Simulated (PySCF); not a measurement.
Isomers of C4H8F2, mass 94.059 u with the commonest isotopes. Computed with PBE0-D3(BJ)/def2-SVP geometry optimisation, gas phase in PySCF 2.14.0. One conformer each, none proved a minimum here; rigid rotors.

Question: Order these by radius of gyration √(Σ m r²/M), largest first.
A. `[CH3:1][C@@H:2]([F:3])[C@@H:4]([CH3:5])[F:6]` with C1–C2–C4–C5 -169°
B. `[CH3:1][C@H:2]([F:3])[C@@H:4]([CH3:5])[F:6]` with C1–C2–C4–C5 180°
C. `[CH3:1][CH2:2][C:3]([CH3:4])([F:5])[F:6]` with C1–C2–C3–C4 180° (CH3CH2CF2CH3)

Answer: B (1.681 Å), A (1.629 Å), C (1.593 Å).

Question: Order these by out-of-plane moment Σ m c² = (Ia + Ib − Ic)/2, smallest first.
A. `[CH3:1][C@H:2]([F:3])[C@@H:4]([CH3:5])[F:6]` with C1–C2–C4–C5 180°
B. `[CH3:1][CH2:2][C:3]([CH3:4])([F:5])[F:6]` with C1–C2–C3–C4 180°
C. `[CH3:1][C@@H:2]([F:3])[C@@H:4]([CH3:5])[F:6]` with C1–C2–C4–C5 -169°

Answer: A (9.99 u·Å²), C (28.17 u·Å²), B (49.93 u·Å²).

Question: Order these by rotational constant A, smallest first.
A. `[CH3:1][C@@H:2]([F:3])[C@@H:4]([CH3:5])[F:6]` with C1–C2–C4–C5 -169°
B. `[CH3:1][C@H:2]([F:3])[C@@H:4]([CH3:5])[F:6]` with C1–C2–C4–C5 180°
C. `[CH3:1][CH2:2][C:3]([CH3:4])([F:5])[F:6]` with C1–C2–C3–C4 180° (CH3CH2CF2CH3)

Answer: B (4588 MHz), A (4714 MHz), C (5023 MHz).

| SMILES | point group | Ia (u·Å²) | Ib (u·Å²) | Ic (u·Å²) | κ | μa (D) | μb (D) | μc (D) |
| --- | --- | --- | --- | --- | --- | --- | --- | --- |
| CCC(C)(F)F | Cs | 100.61 | 188.06 | 188.82 | -0.99 | 0.03 | 2.11 | 0.00 |
| C[C@H](F)[C@@H](C)F | Ci | 110.14 | 165.54 | 255.70 | -0.18 | 0.00 | 0.00 | 0.00 |
| C[C@@H](F)[C@@H](C)F | C2 | 107.21 | 170.61 | 221.47 | -0.44 | 0.00 | 0.00 | 2.31 |

Timing: 3 timed runs behind this (PBE0-D3(BJ)/def2-SVP geometry optimisation; inputs of 14 atoms) took 26 to 30 s of wall time each, on one thread of Arm Neoverse V1 (where recorded). Some hosts were shared with other jobs, which can slow a run.
